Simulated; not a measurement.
Input (revPBE/def2-TZVPD):

Input:
```yaml
crystal:
  periodic: [false, false, false]
  atoms:
    - {symbol: C, position_ang: [0.00214948, 0.86797098, 0.00149051]}
    - {symbol: C, position_ang: [0.75058129, -0.43583539, -0.00746307]}
    - {symbol: C, position_ang: [-0.75273077, -0.43213559, 0.00597256]}
    - {symbol: H, position_ang: [0.01171755, 1.45362880, 0.91078734]}
    - {symbol: H, position_ang: [-0.00451006, 1.45678848, -0.90578946]}
    - {symbol: H, position_ang: [1.25028356, -0.72912596, -0.92080071]}
    - {symbol: H, position_ang: [1.26651116, -0.73228564, 0.89577609]}
    - {symbol: H, position_ang: [-1.25388730, -0.72608269, 0.91830178]}
    - {symbol: H, position_ang: [-1.27011491, -0.72292301, -0.89827503]}
basis:
  gaussian:
    orbitals: def2-TZVPD
hamiltonian:
  xc: {name: revPBE}
output: {forces: true}
```

End of the output:

```
mean field evaluation 16: about -3208.3073 eV, gradient 1.5e-4 eV
mean field -3208.30725023 eV, -117.9031167772 hartree, gradient 3.5e-5 eV, S^2 0.000000; 0 other end points of the search recorded, 0 dependent functions left out
the calculation of the forces begins
reference -3208.30730309 eV, -117.9031187199 hartree; 12, 12 occupied and 153, 153 virtual orbitals, 828 factors
Total energy: -3208.30730309 eV, -117.9031187199 hartree
Atom 0 at     0.002149     0.867971     0.001491 Å, force     0.000315     0.127358     0.000219 eV/Å
Atom 1 at     0.750581    -0.435835    -0.007463 Å, force     0.109862    -0.063786    -0.001092 eV/Å
Atom 2 at    -0.752731    -0.432136     0.005973 Å, force    -0.110176    -0.063244     0.000874 eV/Å
Atom 3 at     0.011718     1.453629     0.910787 Å, force     0.002858     0.184293     0.269076 eV/Å
Atom 4 at    -0.004510     1.456788    -0.905789 Å, force    -0.001943     0.185228    -0.268442 eV/Å
Atom 5 at     1.250284    -0.729126    -0.920801 Å, force     0.157497    -0.092389    -0.270315 eV/Å
Atom 6 at     1.266511    -0.732286     0.895776 Å, force     0.162298    -0.093324     0.267135 eV/Å
Atom 7 at    -1.253887    -0.726083     0.918302 Å, force    -0.157955    -0.092535     0.269997 eV/Å
Atom 8 at    -1.270115    -0.722923    -0.898275 Å, force    -0.162756    -0.091601    -0.267453 eV/Å
Dipole moment:    -0.000000    -0.000002    -0.000000 e Å
```
